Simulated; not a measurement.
## Molecular dynamics of CH$_{7}$NSi

input.yaml

```yaml
crystal:
  periodic: [false, false, false]
  atoms:
    - { symbol: Si, position_ang: [-0.9628, 0.0335, 0.3798] }
    - { symbol: "N", position_ang: [0.9365, 0.9615, 0.2117] }
    - { symbol: C, position_ang: [-0.0195, -1.1794, -0.6453] }
    - { symbol: H, position_ang: [0.976, -0.2251, -0.442] }
    - { symbol: H, position_ang: [-1.9204, 0.9951, -0.163] }
    - { symbol: H, position_ang: [-1.1781, -0.1194, 1.8161] }
    - { symbol: H, position_ang: [0.9347, 1.8102, -0.3428] }
    - { symbol: H, position_ang: [1.4213, 1.1874, 1.0752] }
    - { symbol: H, position_ang: [0.1553, -2.1603, -0.2158] }
    - { symbol: H, position_ang: [-0.3429, -1.3036, -1.6738] }
magnetization:
  spin_polarized: true
basis:
  gaussian: { orbitals: "6-31G*" }
hamiltonian:
  xc: pbe0
  dispersion: d4
md:
  timestep: 0.5
  n_steps: 150
  ensemble: nve
  temperature: 300.0
  initial_velocities: maxwell_boltzmann
  seed: 588407
```

Launched with:

```bash
$ dft run input.yaml --threads 1 --pin off --max-ram 2048MiB --backend cpu --events-out ev --progress --plain --runs-dir out
```

It starts from a rough guess of a transition structure, not a stationary point.

Output, in part (step lines, the closing report, with atoms numbered from 0):

```
md step     0: t =     0.00 fs  T =   300.0 K  F+E_penalty+E_count = -10509.65146731 eV  E_kin = 0.310224 eV  conserved = -10509.34124331 eV  (27 SCF iters)
md step     1: t =     0.50 fs  T =   338.2 K  F+E_penalty+E_count = -10509.69111244 eV  E_kin = 0.349714 eV  conserved = -10509.34139832 eV  (29 SCF iters)
[... lines left out ...]
Total energy: -10510.96076418 eV, -386.2706834987 hartree
Atom 0 at    -0.450521     0.121839     0.203832 Å, force    -1.365504    -3.990308    -0.323737 eV/Å
Atom 1 at     0.532672     1.372988     0.666556 Å, force     2.494316     1.101337    -1.337468 eV/Å
Atom 2 at    -0.486078    -1.694324    -0.762623 Å, force     2.102027     3.573178     0.405864 eV/Å
Atom 3 at     0.375036    -2.107230    -1.224215 Å, force     1.207541    -0.257108    -0.380916 eV/Å
Atom 4 at    -1.649764     0.699416    -0.290692 Å, force    -1.560940     0.487747    -0.753714 eV/Å
Atom 5 at    -0.607701    -0.268810     1.585035 Å, force    -0.795902    -0.922153     0.927707 eV/Å
Atom 6 at     0.670293     2.015098    -0.103742 Å, force     0.251991     0.879251     0.686456 eV/Å
Atom 7 at     0.130281     1.728766     1.515887 Å, force     0.259995     0.693547     0.074345 eV/Å
Atom 8 at    -0.744013    -2.282004     0.038186 Å, force    -0.894079    -1.739224     2.005405 eV/Å
Atom 9 at    -1.230279    -1.644564    -1.486339 Å, force    -1.699446     0.173732    -1.303942 eV/Å
Dipole moment:    -0.022377     0.170870    -0.175040 e Å
```

The steps, from the saved trajectory:

```csv
time (fs),T (K),potential energy less start (eV),conserved less start (meV/atom)
0.0,300,0.000,0.00
2.5,480,-0.184,0.17
5.0,945,-0.672,-0.46
7.5,940,-0.659,0.35
10.0,1444,-1.186,-0.32
12.5,1360,-1.094,0.24
15.0,2073,-1.836,-0.24
17.5,2161,-1.925,-0.04
20.0,2392,-2.170,-0.66
22.5,2063,-1.823,-0.01
25.0,1826,-1.577,0.12
27.5,2103,-1.870,-0.56
30.0,2103,-1.865,-0.01
32.5,2419,-2.195,-0.37
35.0,1929,-1.683,0.17
37.5,2073,-1.836,-0.29
40.0,1577,-1.320,0.10
42.5,1363,-1.104,-0.48
45.0,908,-0.628,0.06
47.5,806,-0.523,0.03
50.0,856,-0.580,-0.51
52.5,735,-0.452,-0.20
55.0,939,-0.663,-0.24
57.5,746,-0.459,0.24
60.0,1357,-1.098,-0.55
62.5,1209,-0.938,0.18
65.0,1237,-0.973,-0.44
67.5,642,-0.351,0.20
70.0,853,-0.573,-0.10
72.5,1065,-0.792,-0.07
75.0,1563,-1.309,-0.33
```

All steps were run. The conserved energy stayed within 0.81 meV per atom of its start (net change -0.33 meV per atom), so the integration is sound. The system heated up, since it started high on the potential surface and ran downhill. A run of 0.075 ps of so small a system gives no equilibrium averages. The orbitals stay closed-shell, which can raise the energy where a bond breaks towards radicals; this wasn't checked here.

The step under study would form N2–H4 and break Si1–N2, C3–H4. These pairs go: N2–H4 1.36 → 3.96 Å, Si1–N2 2.12 → 1.66 Å, C3–H4 1.39 → 1.06 Å. In the last frame they stand as before the step (other bonds may differ from the relaxed reactants and products). It ends as one piece, CH7NSi. Pairs count as bonded within 1.25 times the sum of covalent radii (0.12 Å more for H–H).

Last frame:

```xyz
10
Properties=species:S:1:pos:R:3
Si -0.451 0.122 0.204
N 0.533 1.373 0.667
C -0.486 -1.694 -0.763
H 0.375 -2.107 -1.224
H -1.650 0.699 -0.291
H -0.608 -0.269 1.585
H 0.670 2.015 -0.104
H 0.130 1.729 1.516
H -0.744 -2.282 0.038
H -1.230 -1.645 -1.486
```

The run took 8.3 min on 1 thread of Arm Neoverse V1 (shared host), peak memory 0.15 GiB.
